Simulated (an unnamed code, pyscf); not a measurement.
H₂B–NH₂ (SMILES BN) + HCl (SMILES Cl) -> H₂B–NH₂ (SMILES BN) + HCl (SMILES Cl), a four-centre exchange on the singlet surface: B–H, Cl–H broken, B–H, Cl–H formed. Products and reactants are the same, so the reaction energy is zero at every level. Single points on ωB97X-D3(BJ)/def2-SVP structures (PySCF, gas phase). Wave-function energies: unnamed code, frozen core, RHF or UHF references. In kJ/mol, from the separated reactants.

Cost: rough CPU time of the saddle's run relative to CCSD(T)/cc-pV(D+d)Z, from one job on a shared machine, with the HF step and its search for lower states.

```
level                  barrier  reaction energy  cost
---------------------  -------  ---------------  ----
M06-2X/def2-TZVP        219.33             0.00     –
PBE0-D3(BJ)/def2-TZVP   203.23             0.00     –
CCSD(T)/cc-pV(D+d)Z     253.27             0.00     1
CCSDT(Q)/cc-pV(D+d)Z         …             0.00   200
CCSD(T)/cc-pV(T+d)Z     232.66             0.00    11
CCSD(T)/cc-pV(Q+d)Z          …             0.00     –
```

Q: Complete the blanks.

A: 
- CCSDT(Q)/cc-pV(D+d)Z, barrier: 251.77
- CCSD(T)/cc-pV(Q+d)Z, barrier: 222.55

In cc-pV(D+d)Z, going from CCSD(T) to CCSDT(Q) shifts the barrier by -1.51 and the reaction energy by 0.00 kJ/mol. With HF in the quadruple-zeta basis and the correlation energy extrapolated as X⁻³ from X = 3, 4, CCSD(T) gives 215.79 and 0.00; adding the double-zeta shift gives ΔE‡ = 214.28 and ΔE = 0.00 kJ/mol, without core correlation, relativity or geometry relaxation at these levels. The same reactants have a lower exit, to H₂B–Cl + NH₃ (barrier +59.75 kJ/mol at ωB97M-D3(BJ), against +221.85 kJ/mol here). Another saddle between the same species, by other bonds, lies lower (133.67 kJ/mol against 221.85 kJ/mol at ωB97M-D3(BJ)).
